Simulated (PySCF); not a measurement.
**HS (SMILES [SH]) at NEVPT2(3,3)/6-31G(d) (spherical functions)**

Aim: the energy change on altering one bond length of HS at NEVPT2(3,3)/6-31G* (spherical functions), from 2 runs. 

Program for the calculation: PySCF 2.14.0.

12 further runs of the same task are left out: 1 that didn't finish, 11 set aside as unsound or not needed.

### 1 The system as given

HS: 2 atoms, total charge 0, spin state doublet. SMILES: `[SH]`. The coordinates come from a PBE0-D4/def2-TZVP relaxation.

Bond lengths: S1–H2 1.346 Å.

### 2 A single-point energy at NEVPT2(3,3)/6-31G(d) (spherical functions)

calc.py reads:

```python
import numpy
from pyscf import gto, scf, mp, mcscf, mrpt

mol = gto.M(
    atom='''
S        0.574560      -0.187810       0.295460
H       -0.574560       0.187810      -0.295460
''',
    spin=1,
    basis='6-31g*',
    charge=0,
    max_memory=1860,
    verbose=3,
)

mf = mol.ROHF()
mf.conv_tol = 1e-10
mf.kernel()
if not mf.converged:
    mf = mf.newton().run(mf.mo_coeff, mf.mo_occ)

pt = mp.MP2(scf.addons.convert_to_uhf(mf)).run()
noons, natorbs = mcscf.addons.make_natural_orbitals(pt)
print('natural occupations', numpy.round(noons[:40], 4))
cas = mcscf.CASSCF(mf, 3, 3)
cas.fix_spin_(ss=0.75)
cas.natorb = True
cas.kernel(natorbs)
e_pt2 = mrpt.NEVPT(cas).kernel()
e_tot = cas.e_tot + e_pt2
print('E(%s) = %.9f' % ('NEVPT2', e_tot))
```

Started as:

```
$ OMP_NUM_THREADS=1 python calc.py
```

Output:

```text
converged SCF energy = -398.058970384203
E(UMP2) = -398.163469607082  E_corr = -0.104499222878706
E(SCS-UMP2) = -398.164868270856  E_corr = -0.10589788665237
natural occupations [2.0000e+00 1.9999e+00 1.9998e+00 1.9998e+00 1.9998e+00 1.9832e+00
 1.9747e+00 1.9717e+00 9.9460e-01 1.9900e-02 9.4000e-03 7.8000e-03
 7.7000e-03 7.6000e-03 6.4000e-03 6.3000e-03 5.0000e-03 4.2000e-03
 1.8000e-03 4.0000e-04]
CASSCF energy = -398.076195914684
CASCI E = -398.076195914684  E(CI) = -3.05027895015110  S^2 = 0.7500000
Sr    (-1)',   E = -0.00171489048757
Si    (+1)',   E = -0.00043389828506
Sijrs (0)  ,   E = -0.02719149621971
Sijr  (+1) ,   E = -0.01015323107686
Srsi  (-1) ,   E = -0.02567554321666
Srs   (-2) ,   E = -0.00767266640574
Sij   (+2) ,   E = -0.00076730404061
Sir   (0)' ,   E = -0.01844506860579
Nevpt2 Energy = -0.092054098337993
E(NEVPT2) = -398.168250013
```

Run time: 1.4 s. Hardware: 1 thread of AMD EPYC 7R43 (Zen 3), shared host; peak memory 0.12 GiB.

### 3 The distorted shape at the same level

job.py reads:

```python
import numpy
from pyscf import gto, scf, mp, mcscf, mrpt

mol = gto.M(
    atom=[
    ('S', (1.493893, -0.488318, 0.768215)),
    ('H', (-0.574560, 0.187810, -0.295460)),
],
    max_memory=1860,
    verbose=3,
    basis='6-31g*',
    spin=1,
)

mf = mol.ROHF()
mf.conv_tol = 1e-10
mf.kernel()
if not mf.converged:
    mf = mf.newton().run(mf.mo_coeff, mf.mo_occ)

pt = mp.MP2(scf.addons.convert_to_uhf(mf)).run()
noons, natorbs = mcscf.addons.make_natural_orbitals(pt)
print('natural occupations', numpy.round(noons[:40], 4))
cas = mcscf.CASSCF(mf, 3, 3)
cas.fix_spin_(ss=0.75)
cas.natorb = True
cas.kernel(natorbs)
e_pt2 = mrpt.NEVPT(cas).kernel()
e_final = cas.e_tot + e_pt2
print('Final energy', e_final)
```

Started as:

```
$ OMP_NUM_THREADS=1 python job.py
```

Output:

```text
converged SCF energy = -397.904495469915
E(UMP2) = -398.033737779964  E_corr = -0.129242310049443
E(SCS-UMP2) = -398.039645998507  E_corr = -0.135150528592268
natural occupations [2.0000e+00 1.9999e+00 1.9998e+00 1.9998e+00 1.9997e+00 1.9779e+00
 1.9728e+00 1.8918e+00 9.9380e-01 1.0460e-01 1.1200e-02 7.6000e-03
 7.5000e-03 7.4000e-03 6.2000e-03 5.8000e-03 5.2000e-03 4.7000e-03
 3.5000e-03 6.0000e-04]
CASSCF energy = -397.985230979268
CASCI E = -397.985230979268  E(CI) = -2.33749020258841  S^2 = 0.7500000
Sr    (-1)',   E = -0.00066513777623
Si    (+1)',   E = -0.00010980970434
Sijrs (0)  ,   E = -0.02738732594254
Sijr  (+1) ,   E = -0.01125627847323
Srsi  (-1) ,   E = -0.02565275665064
Srs   (-2) ,   E = -0.00404462782734
Sij   (+2) ,   E = -0.00036646735588
Sir   (0)' ,   E = -0.01972985129194
Nevpt2 Energy = -0.089212255022133
Final energy -398.07444323429047
```

Wall time 0.99 s (1 thread of AMD EPYC 7R43 (Zen 3), shared host); peak memory 0.11 GiB.

### 4 Results

At NEVPT2(3,3)/6-31G* (spherical functions):

| quantity | value |
| --- | --- |
| first shape: total energy | -398.16825 Eh |
| first shape: dipole moment (Hartree–Fock density) | 1.07 D |
| distorted shape: total energy | -398.07444 Eh |
| distorted shape: dipole moment (Hartree–Fock density) | 0.68 D |
| energy change with the S1–H2 bond stretched from 1.346 to 2.422 Å | 2.553 eV |

In words: With the S1–H2 bond stretched from 1.346 to 2.422 Å the energy rises by 2.55 eV (59 kcal/mol). The first shape isn't relaxed at this level, so the change isn't measured from a minimum.
